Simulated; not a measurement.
Input for the program: R-RI-MP2/aug-cc-pVTZ on CHN (SMILES C#N) with ghost functions, monomers drawn apart or pushed together. Files ending in .json are basis or fitting sets from the Basis Set Exchange.

Input:
```yaml
crystal:
  periodic: [false, false, false]
  atoms:
    - {symbol: C, position_ang: [-0.15555863, -0.04077354, 0.51888641]}
    - {symbol: N, position_ang: [-0.30974141, 0.43185724, -0.51398959]}
    - {symbol: H, position_ang: [-0.01173314, -0.47752871, 1.48292292]}
basis:
  gaussian:
    orbitals: aug-cc-pVTZ
    fitting: {mean_field: def2-universal-JKFIT, correlation: aug-cc-pVTZ-RIFIT.json}
    ghost_atoms:
      - {symbol: Ge, position_ang: [0.10248347, 0.01370153, 4.50151044]}
      - {symbol: H, position_ang: [-0.54879267, 1.24846070, 3.86293217]}
      - {symbol: H, position_ang: [-0.81265023, -0.56390204, 5.58766567]}
      - {symbol: H, position_ang: [1.46738867, 0.38511305, 5.09344263]}
      - {symbol: H, position_ang: [0.30903695, -1.05306216, 3.40766225]}
magnetization: {spin_polarized: false}
correlation: {method: mp2, electrons: outside_noble_gas}
scf: {lower_state_search: off}
```

The head of its log:

```
Functional definition: HF
[...]
these checks for a lower state are left out or cut short: stability, starts, cluster_reference, orbital_swaps, neighbouring_geometries, increment
integrals: 0.26 GiB planned
508 factors; integrals over basis functions are off by at most 1.1e0 eV
mean field: 0.44 GiB planned
mean field evaluation 1: about -2526.2484 eV, gradient 2.9e1 eV
mean field evaluation 2: about -2527.1295 eV, gradient 2.4e1 eV
mean field evaluation 4: about -2528.2086 eV, gradient 9.1e-1 eV
mean field -2528.21149839 eV, -92.9100588824 hartree, gradient 1.6e-6 eV, S^2 0.000000; 0 other end points of the search recorded, 0 dependent functions left out
2 core orbitals not correlated
633 factors; their error is unknown
reference -2528.21149839 eV, -92.9100588824 hartree; 5, 5 occupied and 259, 259 virtual orbitals, 633 factors
```

**Question.** Give the final energy of this run.

**Answer.** -93.2592 hartree.
